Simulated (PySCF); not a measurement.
Identify the unknown among the candidates.

All candidates are C6H8.

| technique | computed result |
| --- | --- |
| UV, first state | lowest singlet excitation: 6.45 eV (192 nm, f = 0.142) [TDDFT wB97X-D/def2-SVPD] |
| Couplings | largest of the computed one-bond spin–spin couplings (means over like bonds): 13C–1H +175.0, 13C–1H +174.5, 13C–1H +170.8, 13C–1H +169.9, 13C–1H +168.2, 13C–1H +161.8, 13C–1H +136.4, 13C–1H +134.1 Hz [B3LYP/pcJ-1, spin–dipole term left out] |
| 1H NMR | chemical shifts (computed TMS as zero) by class: 6.25 (1 H), 5.53 (1 H), 2.74 (1 H), 2.45 (1 H), 1.85 (1 H), 1.63 (1 H), 0.85 (1 H), -0.37 (1 H) ppm [GIAO PBE0/pcSseg-1] |
| Dipole | 0.31 D [wB97X-D/def2-SVPD] |
| Polarisability | 63.2 au [wB97X-D/def2-SVPD] |
| Triplet | lowest triplet excitation (Tamm–Dancoff): 4.26 eV [TDA wB97X-D/def2-SVPD] |
| 13C NMR | chemical shifts (computed TMS as zero) by class: 143.9 (1 C), 135.7 (1 C), 41.0 (1 C), 28.3 (1 C), 19.9 (1 C), 18.7 (1 C) ppm [GIAO PBE0/pcSseg-1] |
| Rotational structure | rotational constants A, B, C: 6.391, 4.607, 3.268 GHz [GFN2-xTB] |

Electronic properties: PySCF, gas phase, density fitting. Levels stand in brackets. Isolated species at its GFN2-xTB geometry, gas phase. NMR values are class means; diastereotopic atoms form classes of their own.

Question: Which candidate is it?
A. `C=C(C)C#CC`
B. `C1=C[C@@H]2C[C@@H]2C1`
C. `C/C=C1C=C\1C`
D. `C1=CCCC=C1`
E. `C#C/C=C\CC`

Answer: B. It is `C1=C[C@@H]2C[C@@H]2C1`. Numbering: `[CH:1]1=[CH:2][C@@H:3]2[CH2:4][C@@H:5]2[CH2:6]1`. Its formula, C6H8, gives 3 degrees of unsaturation: 2 rings and 1 π bond in the structure found. 6 carbons fall into 6 classes; from least to most shielded: alkene CH carbon [C2] (143.9 ppm), alkene CH carbon [C1] (135.7 ppm), allylic carbon [C6] (41.0 ppm), sp3 carbon at a ring junction [C3] (28.3 ppm), three-membered-ring carbon [C4] (19.9 ppm), sp3 carbon at a ring junction [C5] (18.7 ppm). Hydrogen classes from least to most shielded: 1 H on an alkene CH carbon, C2 (6.25 ppm), 1 H on an alkene CH carbon, C1 (5.53 ppm), 1 H on an allylic carbon, C6 (2.74 ppm), 1 H on an allylic carbon, C6 (2.45 ppm), 1 H on an sp3 carbon at a ring junction, C3 (1.85 ppm), 1 H on an sp3 carbon at a ring junction, C5 (1.63 ppm), 1 H on a three-membered-ring carbon, C4 (0.85 ppm), 1 H on a three-membered-ring carbon, C4 (-0.37 ppm). The couplings run between: +175.0 Hz, sp3 carbon at a ring junction [C5] and its hydrogen; +174.5 Hz, sp3 carbon at a ring junction [C3] and its hydrogen; +170.8 Hz, three-membered-ring carbon [C4] and its hydrogen; +169.9 Hz, alkene CH carbon [C2] and its hydrogen; +168.2 Hz, alkene CH carbon [C1] and its hydrogen; +161.8 Hz, three-membered-ring carbon [C4] and its hydrogen; +136.4 Hz, allylic carbon [C6] and its hydrogen; +134.1 Hz, allylic carbon [C6] and its hydrogen. By its constants the optimised geometry is an asymmetric top.

The others, at the same levels:
- `C/C=C1C=C\1C` fails: its computed lowest singlet excitation is 4.63 eV (268 nm, f = 0.027) (against 6.45 eV), lowest triplet excitation (Tamm–Dancoff) is 3.53 eV (against 4.26 eV) and static isotropic polarisability is 72.6 au (against 63.2 au).
- `C1=CCCC=C1` fails: it has 3 carbon classes against 6; its computed 13C shifts are 133.7 (2 C), 132.0 (2 C), 25.7 (2 C) ppm, 1H shifts are 6.21 (2 H), 6.05 (2 H), 2.25 (4 H) ppm and rotational constant A is 5.168 GHz (against 6.391 GHz).
- `C=C(C)C#CC` fails: its computed 13C shifts are 135.4 (1 C), 128.1 (1 C), 95.7 (1 C), 87.3 (1 C), 27.3 (1 C), 5.6 (1 C) ppm, 1H shifts are 5.55 (1 H), 5.49 (1 H), 2.16 (3 H), 1.95 (3 H) ppm and rotational constant A is 8.912 GHz (against 6.391 GHz).
- `C#C/C=C\CC` fails: its computed 13C shifts are 158.5 (1 C), 113.8 (1 C), 92.5 (1 C), 84.7 (1 C), 29.6 (1 C), 15.9 (1 C) ppm, 1H shifts are 6.30 (1 H), 5.68 (1 H), 2.89 (1 H), 2.58 (2 H), 1.08 (3 H) ppm and rotational constant A is 7.606 GHz (against 6.391 GHz).

Each candidate is one conformer, not necessarily the lowest. The conformers computed, where there is a choice (atom-mapped SMILES and torsion angles):
- `[CH:1]#[C:2]/[CH:3]=[CH:4]\[CH2:5][CH3:6]`: C3–C4–C5–C6 122°

The conformers of `C1=C[C@@H]2C[C@@H]2C1` aren't listed.

Wall times with 14 atoms in the input: PBE0/pcSseg-1 NMR shielding (4 runs), 13 to 21 s each; B3LYP/pcJ-1 indirect spin-spin coupling, 22 s; TDDFT wB97X-D/def2-SVPD (2 runs), 23 s each; TDDFT PBE0/def2-SVPD (2 runs), 25 to 28 s each. They ran on one thread of Arm Neoverse N1 or Intel Xeon at 2.6 GHz (where recorded). The times give a sense of scale, and aren't a controlled comparison. Some hosts were shared with other jobs.
